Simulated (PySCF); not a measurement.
C$_{4}$H$_{10}$, charge -1, doublet, at the geometry of the source list (a state made from the parent by changing its charge; the spin is typed, not shown lowest) (in this run its highest filled SCF level lies above zero, so its values depend strongly on the basis, on diffuse functions most of all); HF/6-31G, IEF-PCM(chloroform) in PySCF.

The PySCF input:
```python
from pyscf import gto, scf, solvent

mol = gto.Mole()
mol.atom = '''
    C    -0.02700000    1.36020000   -0.49910000
    C     0.02990000    0.12400000    0.39430000
    C     1.25720000   -0.72070000    0.06010000
    C    -1.24440000   -0.70110000    0.24380000
    H     0.87450000    1.95850000   -0.38620000
    H    -0.11490000    1.06800000   -1.54420000
    H    -0.88400000    1.97970000   -0.24360000
    H     0.10990000    0.45320000    1.43730000
    H     2.16940000   -0.14360000    0.19620000
    H     1.21540000   -1.05660000   -0.97460000
    H     1.30710000   -1.59680000    0.70280000
    H    -1.22080000   -1.56970000    0.89830000
    H    -2.11970000   -0.10620000    0.49720000
    H    -1.35260000   -1.04900000   -0.78230000
'''
mol.basis = '6-31g'
mol.charge = -1
mol.spin = 1
mol.verbose = 4
mol.build()

mf = scf.UHF(mol)
mf = mf.PCM()
mf.with_solvent.method = 'IEF-PCM'
mf.with_solvent.eps = 4.7113
mf.kernel()
```

What the program printed (banner, timings and long lists left out):

```
PySCF version 2.14.0

[INPUT] verbose = 4
[INPUT] num. atoms = 14
[INPUT] num. electrons = 35
[INPUT] charge = -1
[INPUT] spin (= nelec alpha-beta = 2S) = 1
[INPUT] symmetry False subgroup None
[INPUT] Mole.unit = angstrom
[INPUT] Symbol           X                Y                Z      unit          X                Y                Z       unit  Magmom
[INPUT]  1 C     -0.027000000000   1.360200000000  -0.499100000000 AA   -0.051022605363   2.570405474633  -0.943162308770 Bohr   0.0
[INPUT]  2 C      0.029900000000   0.124000000000   0.394300000000 AA    0.056502811124   0.234326039446   0.745119010916 Bohr   0.0
[INPUT]  3 C      1.257200000000  -0.720700000000   0.060100000000 AA    2.375763683803  -1.361925617974   0.113572540086 Bohr   0.0
[INPUT]  4 C     -1.244400000000  -0.701100000000   0.243800000000 AA   -2.351575189409  -1.324886985933   0.460715229169 Bohr   0.0
[INPUT]  5 H      0.874500000000   1.958500000000  -0.386200000000 AA    1.652565495932   3.701028614961  -0.729812229307 Bohr   0.0
[INPUT]  6 H     -0.114900000000   1.068000000000  -1.544200000000 AA   -0.217129531713   2.018227501035  -2.918115081553 Bohr   0.0
[INPUT]  7 H     -0.884000000000   1.979700000000  -0.243600000000 AA   -1.670517894116   3.741090808801  -0.460337283944 Bohr   0.0
[INPUT]  8 H      0.109900000000   0.453200000000   1.437300000000 AA    0.207680901090   0.856423879653   2.716103358837 Bohr   0.0
[INPUT]  9 H      2.169400000000  -0.143600000000   0.196200000000 AA    4.099571854631  -0.271364671488   0.370764265640 Bohr   0.0
[INPUT] 10 H      1.215400000000  -1.056600000000  -0.974600000000 AA    2.296773131796  -1.996684623215  -1.841727081001 Bohr   0.0
[INPUT] 11 H      1.307100000000  -1.596800000000   0.702800000000 AA    2.470061017419  -3.017514675705   1.328099520344 Bohr   0.0
[INPUT] 12 H     -1.220800000000  -1.569700000000   0.898300000000 AA   -2.306977652869  -2.966303097730   1.697540977697 Bohr   0.0
[INPUT] 13 H     -2.119700000000  -0.106200000000   0.497200000000 AA   -4.005652466241  -0.200688914429   0.939571829134 Bohr   0.0
[INPUT] 14 H     -1.352600000000  -1.049000000000  -0.782300000000 AA   -2.556043556087  -1.982322704669  -1.478332747247 Bohr   0.0

nuclear repulsion = 135.206506025163
number of shells = 40
number of NR pGTOs = 128
number of NR cGTOs = 56
basis = 6-31g
ecp = {}

******** <class 'pyscf.solvent._attach_solvent.PCMUHF'> ********
method = PCMUHF
initial guess = minao
damping factor = 0
level_shift factor = 0
DIIS = <class 'pyscf.scf.diis.CDIIS'>
diis_start_cycle = 1
diis_space = 8
diis_damp = 0
SCF conv_tol = 1e-09
SCF conv_tol_grad = None
SCF max_cycles = 50
direct_scf = True
direct_scf_tol = 1e-13
number electrons alpha = 18  beta = 17
******** <class 'pyscf.solvent.pcm.PCM'> (In testing) ********

WARN: PCM is an experimental feature. It is still in testing.
Features and APIs may be changed in the future.

lebedev_order = 29 (302 grids per sphere)
eps = 4.7113
frozen = False
Set gradient conv threshold to 3.16228e-05
PCM E_diel = -0.000270127777183168
Solvent Energy = -0.000270127777183168
init E= -157.806684650889

PCM E_diel = -0.0677678382705963
Solvent Energy = -0.0677678382705963
cycle= 1 E= -157.056960187477  delta_E= 0.75  |g|= 0.194  |ddm|= 7.51
PCM E_diel = -0.0664186361572814
Solvent Energy = -0.0664186361572814
cycle= 2 E= -157.084583140622  delta_E= -0.0276  |g|= 0.0496  |ddm|= 0.851
PCM E_diel = -0.0666264249863102
Solvent Energy = -0.0666264249863102
cycle= 3 E= -157.086473935965  delta_E= -0.00189  |g|= 0.0181  |ddm|= 0.246
PCM E_diel = -0.0665152863315082
Solvent Energy = -0.0665152863315082
cycle= 4 E= -157.086693532733  delta_E= -0.00022  |g|= 0.00273  |ddm|= 0.116
PCM E_diel = -0.0665496918855266
Solvent Energy = -0.0665496918855266
cycle= 5 E= -157.086719050186  delta_E= -2.55e-05  |g|= 0.00151  |ddm|= 0.109
PCM E_diel = -0.0665586694147949
Solvent Energy = -0.0665586694147949
cycle= 6 E= -157.086729817114  delta_E= -1.08e-05  |g|= 0.000891  |ddm|= 0.076
PCM E_diel = -0.0665747183180787
Solvent Energy = -0.0665747183180787
cycle= 7 E= -157.086736566235  delta_E= -6.75e-06  |g|= 0.00042  |ddm|= 0.083
PCM E_diel = -0.0665789490445257
Solvent Energy = -0.0665789490445257
cycle= 8 E= -157.08673841665  delta_E= -1.85e-06  |g|= 0.000241  |ddm|= 0.0407
PCM E_diel = -0.066579774346332
Solvent Energy = -0.066579774346332
cycle= 9 E= -157.08673919957  delta_E= -7.83e-07  |g|= 0.00016  |ddm|= 0.0258
PCM E_diel = -0.0665793546813704
Solvent Energy = -0.0665793546813704
cycle= 10 E= -157.086739666366  delta_E= -4.67e-07  |g|= 0.000107  |ddm|= 0.0221
PCM E_diel = -0.066578913571875
Solvent Energy = -0.066578913571875
cycle= 11 E= -157.086739947363  delta_E= -2.81e-07  |g|= 5.56e-05  |ddm|= 0.0219
PCM E_diel = -0.0665787042721866
Solvent Energy = -0.0665787042721866
cycle= 12 E= -157.08674002367  delta_E= -7.63e-08  |g|= 1.63e-05  |ddm|= 0.0157
PCM E_diel = -0.066578689397474
Solvent Energy = -0.066578689397474
cycle= 13 E= -157.086740025723  delta_E= -2.05e-09  |g|= 7.99e-06  |ddm|= 0.00215
PCM E_diel = -0.0665786797511267
Solvent Energy = -0.0665786797511267
cycle= 14 E= -157.086740025981  delta_E= -2.57e-10  |g|= 3.27e-06  |ddm|= 0.00075
PCM E_diel = -0.0665786615593255
Solvent Energy = -0.0665786615593255
Extra cycle  E= -157.086740026003  delta_E= -2.21e-11  |g|= 2.07e-06  |ddm|= 8.16e-05
converged SCF energy = -157.086740026003  <S^2> = 0.75339777  2S+1 = 2.0033949
```
